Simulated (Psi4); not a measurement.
# O2F (SMILES [O]OF): UMN15/pcseg-2 (sweep point 10)

What is the energy change on altering one bond length of O2F at UMN15/pcseg-2 (sweep point 10)? 

The results are computed with Psi4 1.11.

1 further run of the same task is left out (it didn't finish).

## 1. Starting point

O2F has 3 atoms, charge 0, and is taken as a doublet. As SMILES, `[O]OF`. The shape is that of a GFN2-xTB optimisation.

Bond lengths: O1–O2 1.194 Å. A long bond or contact: O2–F3 1.563 Å.

## 2. A single-point energy at UMN15/pcseg-2 (sweep point 10)

Input file job.in:

```
memory 1600 mb

molecule {
  0 2
  O      0.949760    -0.292600     0.491570
  O      0.124690     0.486900     0.122000
  F     -1.074440    -0.194290    -0.613560
  units angstrom
  symmetry c1
}

set reference uks
set puream true
set scf_type pk
set dft_radial_points 99
set dft_spherical_points 590
set maxiter 150

energy('mn15/pcseg-2')
print_variables()
```

Started as:

```sh
$ psi4 job.in job.out -n 1
```

job.out:

```text
Psi4 1.11 release

   => Loading Basis Set <=

    Name: PCSEG-2
    Role: ORBITAL
    Keyword: BASIS

         ---------------------------------------------------------
                                   SCF
                              UKS Reference
                        1 Threads,   1525 MiB Core
         ---------------------------------------------------------

  ==> Geometry <==

    Molecular point group: c1
    Full point group: Cs

    Geometry (in Angstrom), charge = 0, multiplicity = 2:

       Center              X                  Y                   Z               Mass
    ------------   -----------------  -----------------  -----------------  -----------------
         O            1.141935267417    -0.282445505026     0.000000000000    15.994914619570
         O            0.240965526246     0.500622988334     0.000000000000    15.994914619570
         F           -1.164275751626    -0.183685449116    -0.000000000000    18.998403162730

  Running in c1 symmetry.

  Rotational constants: A =      2.85286  B =      0.35448  C =      0.31530 [cm^-1]
  Rotational constants: A =  85526.68080  B =  10627.00432  C =   9452.49686 [MHz]
  Nuclear repulsion =   69.253937683562086

  Charge       = 0
  Multiplicity = 2
  Electrons    = 25
  Nalpha       = 13
  Nbeta        = 12

  ==> Algorithm <==

  SCF Algorithm Type is PK.
  DIIS enabled.
  MOM disabled.
  Fractional occupation disabled.
  Guess Type is SAD.
  Energy threshold   = 1.00e-06
  Density threshold  = 1.00e-06
  Integral threshold = 1.00e-12

  ==> Primary Basis <==

  Basis Set: PCSEG-2
    Blend: PCSEG-2
    Number of shells: 30
    Number of basis functions: 90
    Number of Cartesian functions: 105
    Spherical Harmonics?: true
    Max angular momentum: 3

  ==> DFT Potential <==

   => LibXC <=

    Version 7.1.2

   => Composite Functional: MN15 <=

   MN15 Hybrid Meta-GGA Exchange-Correlation Functional

    Deriv               =              1
    GGA                 =           TRUE
    Meta                =           TRUE

    Exchange Hybrid     =           TRUE
    MP2 Hybrid          =          FALSE

   => Exchange Functionals <=

    1.0000   XC_HYB_MGGA_X_MN15

   => Exact (HF) Exchange <=

    0.4400               HF

   => Correlation Functionals <=

    1.0000   XC_MGGA_C_MN15

   => LibXC Density Thresholds  <==

    XC_MGGA_C_MN15:  1.00E-15
    XC_HYB_MGGA_X_MN15:  1.00E-15

   => Molecular Quadrature <=

    Radial Scheme          =       TREUTLER
    Pruning Scheme         =           NONE
    Nuclear Scheme         =       TREUTLER

    Blocking Scheme        =         OCTREE
    BS radius alpha        =              1
    Pruning alpha          =              1
    Radial Points          =             99
    Spherical Points       =            590
    Total Points           =         168714
    Total Blocks           =           1304
    Max Points             =            256
    Max Functions          =             90
    Weights Tolerance      =       1.00E-15

  ==> Integral Setup <==

  Using in-core PK algorithm.
   Calculation information:
      Number of atoms:                   3
      Number of AO shells:              30
      Number of primitives:             60
      Number of atomic orbitals:       105
      Number of basis functions:        90

      Integral cutoff                 1.00e-12
      Number of threads:                 1

  Performing in-core PK
  Using 16773120 doubles for integral storage.
  We computed 105892 shell quartets total.
  Whereas there are 108345 unique shell quartets.

  ==> DiskJK: Disk-Based J/K Matrices <==

    J tasked:                  Yes
    K tasked:                  Yes
    wK tasked:                  No
    Memory [MiB]:              500
    Schwarz Cutoff:          1E-12

  Cached 50.0% of DFT collocation blocks in 0.481 [GiB].

  Minimum eigenvalue in the overlap matrix is 7.6927499864E-04.
  Reciprocal condition number of the overlap matrix is 1.6149455546E-04.
    Using symmetric orthogonalization.

  ==> Pre-Iterations <==

  SCF Guess: Superposition of Atomic Densities via on-the-fly atomic UHF (no occupation information).

   -------------------------
    Irrep   Nso     Nmo
   -------------------------
     A         90      90
   -------------------------
    Total      90      90
   -------------------------

  ==> Iterations <==

                        Total Energy        Delta E     RMS |[F,P]|

   @UKS iter SAD:  -249.47147686485005   -2.49471e+02   0.00000e+00
   @UKS iter   1:  -249.85908691147927   -3.87610e-01   5.91052e-03 ADIIS/DIIS
   @UKS iter   2:  -249.52065167313222    3.38435e-01   1.28663e-02 ADIIS/DIIS
   @UKS iter   3:  -249.93944503496996   -4.18793e-01   2.02898e-03 ADIIS/DIIS
   @UKS iter   4:  -249.94379284303767   -4.34781e-03   1.72116e-03 ADIIS/DIIS
   @UKS iter   5:  -249.95177241588908   -7.97957e-03   2.43723e-04 ADIIS/DIIS
   @UKS iter   6:  -249.95214044980008   -3.68034e-04   8.78572e-05 DIIS
   @UKS iter   7:  -249.95228835875977   -1.47909e-04   5.38185e-05 DIIS
   @UKS iter   8:  -249.95239565879567   -1.07300e-04   3.21406e-05 DIIS
   @UKS iter   9:  -249.95245201002979   -5.63512e-05   2.01330e-05 DIIS
   @UKS iter  10:  -249.95248702656554   -3.50165e-05   1.20762e-05 DIIS
   @UKS iter  11:  -249.95250164238860   -1.46158e-05   4.14212e-06 DIIS
   @UKS iter  12:  -249.95250270036232   -1.05797e-06   1.85036e-06 DIIS
   @UKS iter  13:  -249.95250272214449   -2.17822e-08   3.63043e-07 DIIS
  Energy and wave function converged.

  ==> Post-Iterations <==

   Electrons on quadrature grid:
      Nalpha   =   12.9999998654 ; deviation = -1.346e-07
      Nbeta    =   11.9999998743 ; deviation = -1.257e-07
      Ntotal   =   24.9999997397 ; deviation = -2.603e-07

   @Spin Contamination Metric:   2.874920797E-02
   @S^2 Expected:                7.500000000E-01
   @S^2 Observed:                7.787492080E-01
   @S   Expected:                5.000000000E-01
   @S   Observed:                5.000000000E-01

    Orbital Energies [Eh]
    ---------------------

    Alpha Occupied:

       1A    -24.297394     2A    -19.089730     3A    -19.003946
       4A     -1.417747     5A     -1.199254     6A     -0.905234
       7A     -0.678932     8A     -0.669891     9A     -0.654877
      10A     -0.479844    11A     -0.467048    12A     -0.427516
      13A     -0.386541

    Alpha Virtual:

      14A     -0.108200    15A      0.189836    16A      0.309096
      17A      0.326548    18A      0.345735    19A      0.370084
      20A      0.400355    21A      0.425033    22A      0.430823
      23A      0.541466    24A      0.541978    25A      0.592698
      26A      0.767308    27A      0.883035    28A      1.188814
      29A      1.246286    30A      1.269016    31A      1.384681
      32A      1.528346    33A      1.669623    34A      1.713185
      35A      1.840825    36A      1.861087    37A      1.897255
      38A      1.923782    39A      1.945436    40A      2.027684
      41A      2.034125    42A      2.156984    43A      2.191588
      44A      2.385797    45A      2.475350    46A      2.537584
      47A      2.578867    48A      2.640046    49A      2.833761
      50A      2.889775    51A      2.954109    52A      3.317794
      53A      3.468805    54A      3.554495    55A      3.621363
      56A      3.734080    57A      3.772670    58A      3.807208
      59A      3.928730    60A      3.945635    61A      4.211727
      62A      4.301119    63A      4.351394    64A      4.356226
      65A      4.359926    66A      4.422756    67A      4.458812
      68A      4.541848    69A      4.620017    70A      4.929167
      71A      4.945342    72A      5.623457    73A      5.710983
      74A      5.723605    75A      5.766984    76A      5.816992
      77A      5.919456    78A      5.978162    79A      6.023159
      80A      6.228838    81A      6.237373    82A      6.335410
      83A      6.820428    84A      6.997999    85A      7.394551
      86A      7.403047    87A      7.601022    88A      7.651415
      89A      8.356082    90A     12.979575

    Beta Occupied:

       1A    -24.299805     2A    -19.077749     3A    -18.988860
       4A     -1.390108     5A     -1.201818     6A     -0.871305
       7A     -0.654921     8A     -0.629249     9A     -0.602043
      10A     -0.469948    11A     -0.464337    12A     -0.418590

    Beta Virtual:

      13A     -0.133793    14A     -0.098630    15A      0.200295
      16A      0.312264    17A      0.343593    18A      0.350820
      19A      0.382468    20A      0.400681    21A      0.428004
      22A      0.462745    23A      0.539139    24A      0.543185
      25A      0.593245    26A      0.780424    27A      0.886517
      28A      1.205569    29A      1.252051    30A      1.299213
      31A      1.399968    32A      1.559228    33A      1.682835
      34A      1.729296    35A      1.845442    36A      1.865456
      37A      1.898142    38A      1.930697    39A      1.981786
      40A      2.044607    41A      2.096075    42A      2.162166
      43A      2.211385    44A      2.394341    45A      2.530787
      46A      2.549603    47A      2.582927    48A      2.651703
      49A      2.838246    50A      2.889330    51A      2.956571
      52A      3.322322    53A      3.476364    54A      3.571527
      55A      3.641870    56A      3.730793    57A      3.791885
      58A      3.814170    59A      3.960849    60A      3.973770
      61A      4.208018    62A      4.301847    63A      4.347095
      64A      4.358127    65A      4.359219    66A      4.418223
      67A      4.469849    68A      4.541052    69A      4.626772
      70A      4.923132    71A      4.950674    72A      5.627930
      73A      5.735359    74A      5.759407    75A      5.797320
      76A      5.821687    77A      5.957811    78A      5.990888
      79A      6.053084    80A      6.242064    81A      6.262304
      82A      6.324767    83A      6.813272    84A      6.973623
      85A      7.396630    86A      7.404934    87A      7.594390
      88A      7.639742    89A      8.338949    90A     12.999186

    Final Occupation by Irrep:
              A
    DOCC [    12 ]
    SOCC [     1 ]
    NA   [    13 ]
    NB   [    12 ]

  @UKS Final Energy:  -249.95250272214449

   => Energetics <=

    Nuclear Repulsion Energy =             69.2539376835620857
    One-Electron Energy =                -483.0285341642791082
    Two-Electron Energy =                 179.4879349993848336
    DFT Exchange-Correlation Energy =     -15.6658412408122913
    Empirical Dispersion Energy =           0.0000000000000000
    VV10 Nonlocal Energy =                  0.0000000000000000
    Total Energy =                       -249.9525027221444873

  UHF NO Occupations:
  HONO-2 :   11  A 1.9992717
  HONO-1 :   12  A 1.9865077
  HONO-0 :   13  A 1.0000000
  LUNO+0 :   14  A 0.0134923
  LUNO+1 :   15  A 0.0007283
  LUNO+2 :   16  A 0.0001065
  LUNO+3 :   17  A 0.0000731

Computation Completed

Properties will be evaluated at   0.000000,   0.000000,   0.000000 [a0]

Properties computed using the SCF density matrix

 Multipole Moments:

 ------------------------------------------------------------------------------------
     Multipole            Electronic (a.u.)      Nuclear  (a.u.)        Total (a.u.)
 ------------------------------------------------------------------------------------

 L = 1.  Multiply by 2.5417464519 to convert [e a0] to [Debye]
 Dipole X            :         -0.5463649            1.1049693            0.5586045
 Dipole Y            :          0.0483354            0.1743288            0.2226642
 Dipole Z            :         -0.0000000            0.0000000           -0.0000000
 Magnitude           :                                                    0.6013471

 ------------------------------------------------------------------------------------

	total time  =         19 seconds =       0.32 minutes

  Variable Map:
  ----------------------------------------------------------------------------
  "CURRENT ENERGY"              =>    -249.952502722144
  "CURRENT REFERENCE ENERGY"    =>    -249.952502722144
  "DD SOLVATION ENERGY"         =>       0.000000000000
  "DFT FUNCTIONAL TOTAL ENERGY" =>    -249.952502722144
  "DFT TOTAL ENERGY"            =>    -249.952502722144
  "DFT VV10 ENERGY"             =>       0.000000000000
  "DFT XC ENERGY"               =>     -15.665841240812
  "GRID ELECTRONS ALPHA"        =>      12.999999865357
  "GRID ELECTRONS BETA"         =>      11.999999874335
  "GRID ELECTRONS TOTAL"        =>      24.999999739692
  "NUCLEAR REPULSION ENERGY"    =>      69.253937683562
  "ONE-ELECTRON ENERGY"         =>    -483.028534164279
  "PCM POLARIZATION ENERGY"     =>       0.000000000000
  "PE ENERGY"                   =>       0.000000000000
  "SCF ITERATION ENERGY"        =>    -249.952502722144
  "SCF ITERATIONS"              =>      13.000000000000
  "SCF TOTAL ENERGY"            =>    -249.952502722144
  "TWO-ELECTRON ENERGY"         =>     179.487934999385
  "XC GRID RADIAL POINTS"       =>      99.000000000000
  "XC GRID SPHERICAL POINTS"    =>     590.000000000000
  "XC GRID TOTAL POINTS"        =>  168714.000000000000

  Array Variable Map:
  ----------------------------------------------------------------------------
  "CURRENT DIPOLE"              =>       0.558604459168 ... -0.000000000000 1 by 3
  "SCF DIPOLE"                  =>       0.558604459168 ... -0.000000000000 1 by 3
  "SCF TOTAL ENERGIES"          =>    -249.471476864850 ... -249.952502722144 1 by 14

    Psi4 run time: 0:00:19.54
```

Run time: 21 s. Hardware: 1 thread of Intel Xeon Platinum 8488C (Sapphire Rapids), shared host; peak memory 0.84 GiB.

(Part 1 of 2 ends here.)
